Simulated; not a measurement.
Input for the program: R-PBE0/def2-TZVPP on CH5N (SMILES CN), a point of a torsion scan.

Input:
```yaml
crystal:
  periodic: [false, false, false]
  atoms:
    - {symbol: C, position_ang: [-0.57214026, 0.05743784, -0.02101091]}
    - {symbol: N, position_ang: [0.87940201, -0.01684913, -0.07760613]}
    - {symbol: H, position_ang: [-1.08776633, -0.62467121, -0.71117875]}
    - {symbol: H, position_ang: [-0.87125204, 1.07541646, -0.27583889]}
    - {symbol: H, position_ang: [-0.90094505, -0.15135790, 0.99497294]}
    - {symbol: H, position_ang: [1.18909504, -0.02866628, -1.04426777]}
    - {symbol: H, position_ang: [1.19824985, -0.88542136, 0.34108267]}
basis:
  gaussian:
    orbitals: def2-TZVPP
hamiltonian:
  xc: {name: PBE0}
scf: {lower_state_search: off}
```

Output:

```
WARN dft: RAYON_NUM_THREADS=1 ignored (pool sized by the plan → 1); use --threads N
Functional definition: PBE0
these checks for a lower state are left out or cut short: stability, starts, cluster_reference, orbital_swaps, neighbouring_geometries, increment
integrals: 0.03 GiB planned
630 factors; their error is unknown
mean field: 0.36 GiB planned
mean field evaluation 1: about -2599.9323 eV, gradient 5.5e1 eV
mean field evaluation 2: about -2595.4467 eV, gradient 7.0e1 eV
mean field evaluation 4: about -2606.2810 eV, gradient 2.8e0 eV
mean field evaluation 8: about -2606.2921 eV, gradient 3.6e-2 eV
mean field -2606.29211048 eV, -95.7794684520 hartree, gradient 6.5e-6 eV, S^2 0.000000; 0 other end points of the search recorded, 0 dependent functions left out
reference -2606.29213334 eV, -95.7794692919 hartree; 9, 9 occupied and 123, 123 virtual orbitals, 630 factors
Total energy: -2606.29213334 eV, -95.7794692919 hartree
Checks for a lower state left out: stability, starts, cluster_reference, orbital_swaps, neighbouring_geometries, increment
```

The run converged.

Cost: roughly 2.5 core-seconds.
